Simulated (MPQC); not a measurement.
# HS (SMILES [SH]) at UPBE/def2-TZVPPD

Aim: the energy change on altering one bond length of HS at UPBE/def2-TZVPPD, from 2 runs. 

The results are computed with MPQC 2.3.1.

14 further runs of the same task are left out: 6 that didn't finish, 8 set aside as unsound or not needed.

### 1 The system as given

HS has 2 atoms, charge 0, and is taken as a doublet. SMILES: `[SH]`. The coordinates come from a GFN2-xTB relaxation.

Bond lengths: S1–H2 1.330 Å.

### 2 The energy at UPBE/def2-TZVPPD

mol.in

```
% HS
molecule<Molecule>: (
  symmetry = c1
  unit = angstrom
  { atoms geometry } = {
    S  [ 0.568010      -0.185670       0.292090 ]
    H  [ -0.568010       0.185670      -0.292090 ]
  }
)
basis<GaussianBasisSet>: (
  name = "def2-TZVPPD"
  molecule = $:molecule
  basisdir = "."
  puream = yes
)
mpqc: (
  checkpoint = no
  savestate = no
  restart = no
  do_energy = yes
  do_gradient = no
  optimize = no
  mole<UKS>: (
    molecule = $:molecule
    basis = $:basis
    total_charge = 0
    multiplicity = 2
    memory = 1000000000
    print_evals = yes
    print_npa = yes
    maxiter = 120
    value_accuracy = 1e-08
    functional<StdDenFunctional>: ( name = "PBE" )
    integrator<RadialAngularIntegrator>: ( grid = xfine )
    guess_wavefunction<UHF>: (
      molecule = $:molecule
      total_charge = 0
      multiplicity = 2
      memory = 1000000000
      value_accuracy = 1e-3
      basis<GaussianBasisSet>: (
        name = "3-21G"
        molecule = $:molecule
      )
    )
  )
)
```

The basis set def2-TZVPPD is read from a file made from the Basis Set Exchange's data (not shown).

Launch:

```bash
$ mpqc -o mol.out mol.in
```

The program printed:

```text
MPQC: Massively Parallel Quantum Chemistry
[...]
      USCF::init: total charge = 0
[...]
      iter     1 energy = -394.6849296517 delta = 4.60469e-01
[...]
  Integrated electron density error = -0.000006642637
  iter     1 energy = -398.1741587453 delta = 8.27148e-02
  Integrated electron density error = -0.000002217942
  iter     2 energy = -398.4349363242 delta = 1.44862e-02
[...]
  Integrated electron density error = -0.000000000380
  iter    41 energy = -398.5791206801 delta = 5.43667e-08
  Integrated electron density error = -0.000000000379
  iter    42 energy = -398.5791206801 delta = 3.41796e-08
  Integrated electron density error = -0.000000000379
  iter    43 energy = -398.5791206801 delta = 3.05603e-08
  Integrated electron density error = -0.000000000378
  iter    44 energy = -398.5791206801 delta = 1.55468e-08
[...]
  <S^2>      = 0.753983
  total scf energy = -398.5791206801
Value of the MolecularEnergy: -398.5791206801
[...]
        symmetry = c1
[...]
        nbasis = 68
[...]
      nalpha = 9
      nbeta = 8
[...]
```

Wall time 38 s (1 thread of Intel Xeon Platinum 8488C (Sapphire Rapids), shared host); peak memory 0.51 GiB.

### 3 The distorted shape, same level

Changes to mol.in since step 2:

```diff
@@ -3,6 +3,6 @@
   symmetry = c1
-  unit = angstrom
+  unit = bohr
   { atoms geometry } = {
-    S  [ 0.568010      -0.185670       0.292090 ]
-    H  [ -0.568010       0.185670      -0.292090 ]
+    S  [ 2.79072864    -0.91222749     1.43508825 ]
+    H  [ -1.07338334     0.35086545    -0.55197010 ]
   }
@@ -41,3 +41,3 @@
       basis<GaussianBasisSet>: (
-        name = "3-21G"
+        name = "MINI (Huzinaga)"
         molecule = $:molecule
```

The basis set def2-TZVPPD is read from a file made from the Basis Set Exchange's data (not shown).

Launch:

```bash
$ mpqc -o mol.out mol.in
```

The program printed:

```text
MPQC: Massively Parallel Quantum Chemistry
[...]
      USCF::init: total charge = 0
[...]
      iter     1 energy = -395.7796281631 delta = 8.28468e-01
[...]
  Integrated electron density error = -0.000048499680
  iter     1 energy = -398.1706502532 delta = 8.41748e-02
  Integrated electron density error = 0.000012313307
  iter     2 energy = -398.4602588317 delta = 9.71443e-03
[...]
  Integrated electron density error = 0.000000046870
  iter    66 energy = -398.4646705174 delta = 1.57077e-08
  Integrated electron density error = 0.000000046870
  iter    67 energy = -398.4646705174 delta = 1.18937e-08
  Integrated electron density error = 0.000000046870
  iter    68 energy = -398.4646705174 delta = 1.62868e-08
  Integrated electron density error = 0.000000046870
  iter    69 energy = -398.4646705174 delta = 1.06287e-08
[...]
  <S^2>      = 1.151405
  total scf energy = -398.4646705174
Value of the MolecularEnergy: -398.4646705174
[...]
        symmetry = c1
[...]
        nbasis = 68
[...]
      nalpha = 9
      nbeta = 8
[...]
```

Run time: 69 s. Hardware: 1 thread of Intel Xeon Platinum 8488C (Sapphire Rapids), shared host; peak memory 0.51 GiB.

### 4 What came out

At UPBE/def2-TZVPPD:

| quantity | value |
| --- | --- |
| first shape: total energy | -398.57912 Eh |
| first shape: ⟨S²⟩ | 0.754 |
| distorted shape: total energy | -398.46467 Eh |
| distorted shape: ⟨S²⟩ | 1.151 |
| energy change with the S1–H2 bond stretched from 1.330 to 2.395 Å | 3.114 eV |

What this shows: With the S1–H2 bond stretched from 1.330 to 2.395 Å the energy rises by 3.11 eV (72 kcal/mol). The first shape isn't relaxed at this level, so the change isn't measured from a minimum. ⟨S²⟩ (distorted shape) is 1.15 where a pure doublet has 0.75: the reference is spin-contaminated.
